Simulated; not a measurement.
Write a Python script for the program through its Python package that makes harmonic frequencies at the relaxed geometry of C₃H₃NS, SMILES N#CCC=S. Settings (for the species named): B3LYP, def2-SVP basis, multiplicity 1, D3BJ dispersion.

Input file `c3h3ns.xyz`:
```text
8

N     2.38600    0.21250   -0.86070
C     1.40610   -0.03650   -0.29180
C     0.16250   -0.36520    0.40810
C    -0.99470    0.31110   -0.27630
S    -2.04040    1.33180    0.54210
H     0.23090   -0.08200    1.46340
H    -0.01230   -1.44580    0.36050
H    -1.13810    0.07410   -1.34530
```

`run_freq.py`:
```python
"""Harmonic frequencies of C3H3NS at its relaxed geometry."""

import itertools
import warnings

import dft as az
from ase.data import atomic_numbers, covalent_radii
import numpy as np

warnings.simplefilter("ignore", az.DeckWarning)

geometry = az.Crystal.molecule_from_extxyz("c3h3ns.xyz")

setup = (
    geometry.calculation()
    .basis(gaussian="def2-SVP")
    .functional("b3lyp", dispersion="d3bj")
)
symbols = [site.symbol for site in geometry.cartesian_sites]
start = np.array([site.position_ang for site in geometry.cartesian_sites], dtype=float)
summary = setup.relax(force_tolerance=0.003).run(threads=1, backend="cpu").report
end = np.array(summary["positions_ang"])

# pairs closer than 1.2 times the sum of covalent radii, before or after
radius = [covalent_radii[atomic_numbers[s]] for s in symbols]
span = lambda where, i, j: np.linalg.norm(where[i] - where[j])
bonded = [(i, j) for i, j in itertools.combinations(range(len(symbols)), 2) if min(span(start, i, j), span(end, i, j)) < 1.2 * (radius[i] + radius[j])]
print("pair        before    after (A)")
for i, j in bonded:
    print(f"{symbols[i]}{i}-{symbols[j]}{j}".ljust(10), f"{span(start, i, j):8.4f} {span(end, i, j):8.4f}")

# same settings at the minimum
minimum = az.Crystal.molecule()
for symbol, place in zip(symbols, end):
    minimum = minimum.atom(symbol, place.tolist())
vibrating = (
    minimum.calculation()
    .basis(gaussian="def2-SVP")
    .functional("b3lyp", dispersion="d3bj")
    .phonons(temperatures=(100, 500, 100))
)
vib = vibrating.run(threads=1, backend="cpu").report["vibrations"]
sums = vib["harmonic_sums"]
modes = [m["omega_inv_cm"] for m in sums["modes_at_gamma"] if m["rigid_motion"] == "no"]
print("frequencies (1/cm):", " ".join(f"{w:.0f}" for w in modes))
print("imaginary modes:", sum(w < 0 for w in modes), " zero-point energy:", round(sums["zero_point_energy_ev"], 4), "eV")
print("T (K)   F_vib (eV)   S_vib (meV/K)   C_vib (meV/K)")
for row in zip(sums["temperatures_k"], sums["vibrational_free_energy_ev"], vib["entropy_ev_per_k"], vib["heat_capacity_ev_per_k"]):
    print(f"{row[0]:6.1f} {row[1]:11.4f} {1000 * row[2]:13.4f} {1000 * row[3]:15.4f}")

# all hydrogen replaced by deuterium
heavier = vibrating.phonons(masses={"H": 2.014102}).run(threads=1, backend="cpu").report["vibrations"]["harmonic_sums"]
print("deuterated (1/cm):", " ".join(f"{m['omega_inv_cm']:.0f}" for m in heavier["modes_at_gamma"] if m["rigid_motion"] == "no"))
print("zero-point energy falls by", round(sums["zero_point_energy_ev"] - heavier["zero_point_energy_ev"], 4), "eV")
```

Running `python run_freq.py` prints:
```text
pair        before    after (A)
N0-C1        1.1601   1.1580
C1-C2        1.4644   1.4648
C2-C3        1.5050   1.5149
C2-H5        1.0948   1.1006
C2-H6        1.0957   1.1070
C3-S4        1.6748   1.6147
C3-H7        1.1043   1.1024
frequencies (1/cm): 61 187 361 366 511 738 932 960 1007 1152 1189 1268 1395 1412 2385 3020 3088 3110
imaginary modes: 0  zero-point energy: 1.4346 eV
T (K)   F_vib (eV)   S_vib (meV/K)   C_vib (meV/K)
 100.0      1.4293        0.1290          0.1582
 200.0      1.4084        0.2886          0.3189
 300.0      1.3716        0.4481          0.4795
 400.0      1.3188        0.6075          0.6327
 500.0      1.2502        0.7631          0.7629
deuterated (1/cm): 58 174 319 352 491 590 808 833 883 892 936 1049 1105 1290 2201 2277 2300 2385
zero-point energy falls by 0.2602 eV
```

The frequencies are harmonic and unscaled, in a modest basis. b3lyp holds the VWN-RPA fit, as in Gaussian; the form of ORCA and Turbomole is b3lyp5. The result belongs to the one conformer reached from this start, and soft torsions count as harmonic oscillators. Timing: 4.3 min on 1 thread of Arm Neoverse V1, on a shared host, peak memory 0.26 GiB.
